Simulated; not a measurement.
Input file:

```yaml
crystal:
  periodic: [false, false, false]
  atoms:
    - {symbol: Ga, position_ang: [0.050000, 0.000000, 2.274000]}
    - {symbol: Li, position_ang: [0.000000, 0.000000, 2.274000]}
basis:
  gaussian: {orbitals: aug-cc-pVDZ}
total_charge: -1
magnetization: {spin_polarized: true, initial_magnetization: 1}
correlation: {method: mp2, electrons: outside_noble_gas}
scf: {lower_state_search: off}
```

```sh
$ dft run in.yaml --threads 1 --pin off --events-out ev --progress --plain --max-ram 2393MiB
```

**Question.** What does the program do with this input?

**Answer.** Converged. The input was made wrong on purpose (atoms on top of each other), so the run isn't a sound calculation of what was asked.
```
these checks for a lower state are left out or cut short: stability, starts, cluster_reference, orbital_swaps, neighbouring_geometries, increment
599 factors; integrals over basis functions are off by at most 8.4e-6 eV
mean field evaluation 1: about -34059.8969 eV, gradient 5.6e1 eV
mean field evaluation 2: about -34059.9253 eV, gradient 5.6e1 eV
mean field evaluation 4: about -34068.0708 eV, gradient 6.1e-1 eV
mean field evaluation 8: about -34068.0794 eV, gradient 8.4e-4 eV
a density is far from that of the atoms, so the factors are made again for it
653 factors; integrals over basis functions are off by at most 5.2e-6 eV
mean field evaluation 16: about -34068.0795 eV, gradient 7.9e-5 eV
mean field -34068.07948804 eV, -1251.9788290119 hartree, gradient 2.3e-6 eV, S^2 0.756903; 1 other end points of the search recorded, 0 dependent functions left out
15 core orbitals not correlated: weight in the atoms' cores, before any rotation towards them, 0.808 or more for the frozen orbitals, at most 0.025 for the correlated occupied ones
reference -34068.07948804 eV, -1251.9788290119 hartree; 3, 2 occupied and 41, 42 virtual orbitals, 653 factors
second order -1.13840878 eV of doubles, -0.00000000 eV of singles
Total energy: -34069.21789682 eV, -1252.0206647628 hartree
Checks for a lower state left out: stability, starts, cluster_reference, orbital_swaps, neighbouring_geometries, increment
```

The MP2/aug-cc-pVDZ run behind this (2 atoms in its input) took 1.3 s of wall time on one thread of Arm Neoverse V2. The host was shared, and the program was a development build.
